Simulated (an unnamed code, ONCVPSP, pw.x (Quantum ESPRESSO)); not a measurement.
# Equation-of-state test of one ONCV potential (W)

W (Z = 74), optimised norm-conserving Vanderbilt (ONCV), made with ONCVPSP 4.0.1.1 (patched build) (PBEsol, scalar-relativistic). Core [Kr] 4d10 4f14, reference 5s2 5p6 5d4 6s2. Waves: 5s+6s: rc 1.85 bohr, ncon 3, nbas 7, qcut 5.7 1/bohr, 2 projectors; 5p: rc 1.80 bohr, ncon 4, nbas 9, qcut 8.9 1/bohr, 2 projectors, debl 2.5 Ha; 5d: rc 2.85 bohr, ncon 4, nbas 9, qcut 5.3 1/bohr, 3 projectors, debl 0.4 Ha. Local part: polynomial inside 0.78 bohr (lpopt 5, dvloc0 2 Ha). Core correction: Teter function, fcfact 4.75, rcfact 1.8.

Atomic tests: cutoffs needed: 22 Ha and 27 Ha (the cutoffs (Ha) at which the residual kinetic energy of the hardest occupied pseudo-wave falls to 1 and 0.1 mHa per electron); ghost test: ghosts flagged at negative energy: s at -227.7 eV; GHOST(+) flagged for p at 75.6 eV, d at 106.3 eV; a true bound ghost makes a file unfit for plane-wave use; largest excitation error: -884 meV (all-electron minus pseudo) for 5s1 5p6 5d4 6s2, out of 4 test configurations.

Crystal test: fcc W in pw.x 7.5, no spin, 14³ k-points, Fermi–Dirac smearing 0.01 Ry, cutoffs 65/260 Ry. The reference is all-electron LAPW (unnamed code) with the same functional, mesh and smearing; V0 and B0 come from Birch–Murnaghan fits to the pressures at five volumes. Errors are pseudo minus all-electron; Δ is the rms difference of the E(V) curves that follow from these fits, minima aligned, over ±6 % about the mean V0. Mesh and smearing are coarse, so the numbers serve the comparison and aren't converged zero-temperature values; the lattice is a test structure that the element need not adopt.

| V (Å³/atom) | P all-electron (GPa) | P pseudo (GPa) |
| --- | --- | --- |
| 15.195 | 17.15 | -2703.04 |
| 15.595 | 8.12 | -2640.09 |
| 15.995 | 0.14 | -2580.35 |
| 16.395 | -6.90 | -2520.81 |
| 16.795 | -13.11 | -2464.84 |

All-electron: a0 = 4.000 Å (V0 = 16.00 Å³/atom), B0 = 298.8 GPa.

Pseudopotential: converged, but broken (pressure over 100 GPa off). The pressure does not cross zero within the volumes sampled, so no fit is given. The largest radius (2.85 bohr) exceeds half the bond length (2.67 bohr), so the spheres overlap, which is one possible source of error among others. Note: ghosts flagged at negative energy: s at -227.7 eV; GHOST(+) flagged for p at 75.6 eV, d at 106.3 eV. A true bound ghost makes a file unfit for plane-wave use. A pressure error of this size marks a broken potential; the numbers have no physical meaning.

At the middle volume, how do free energy and pressure move when the wave cutoff is lowered (ecutrho kept at four times it)?

```
cutoff (Ry)  shift of F (meV/atom)  shift of P (GPa)
         29              +193701.5          +2565.27
         39              +193194.0          +2564.69
         52              +103125.7           -889.21
```

The run at the middle volume (104 k-points, 9 iterations) took about 38 s on one core of a shared host (Neoverse-N1, 64 threads, 124 GiB, load 45).
